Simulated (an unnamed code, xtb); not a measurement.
Pulling on the Si1–H2 bond in SiH2 (SMILES [SiH2]) (multiplicity 1 held, fragments rigid). Energies count from the point at 1.523 Å.
Geometry at that point (charge 0, multiplicity 1):
```xyz
3

Si     0.014    -0.001     0.132
H     -0.112    -1.085    -0.930
H     -0.086     1.097    -0.919
```

R- and RO- levels are restricted; in cc, def2 and unpolarised 6-31G sets they are followed outwards from rest. U- levels take the lowest unrestricted solution at each point, which mixes spins at long bonds. Curves can end on different states.

Frozen-core correlation.

Run with the unnamed code (Gaussian orbitals); xtb for the GFN methods. Values without a source in brackets are computed. The GFN methods have no spin term and hold the electronic entropy of 300 K.

### Question
One of these levels gives 6.558 eV for the energy at R = 4.874 Å. Which?
(A) U-HF/cc-pV(D+d)Z
(B) R-HF/cc-pV(D+d)Z
(C) R-CCSDT/cc-pV(D+d)Z
(D) GFN2-xTB

### Answer
B, R-HF/cc-pV(D+d)Z. The others give 3.529 (GFN2-xTB), 2.581 (U-HF/cc-pV(D+d)Z), 3.256 (R-CCSDT/cc-pV(D+d)Z)

Doubts at one or more of the structures used: a restricted determinant that unrestricted orbitals would lower (R-HF/cc-pV(D+d)Z, R-CCSDT/cc-pV(D+d)Z); a spin-contaminated determinant (U-HF/cc-pV(D+d)Z); other coupled-cluster roots lie near (R-CCSDT/cc-pV(D+d)Z); T1 above 0.05 (R-CCSDT/cc-pV(D+d)Z).

The unnamed code is an electronic-structure program.
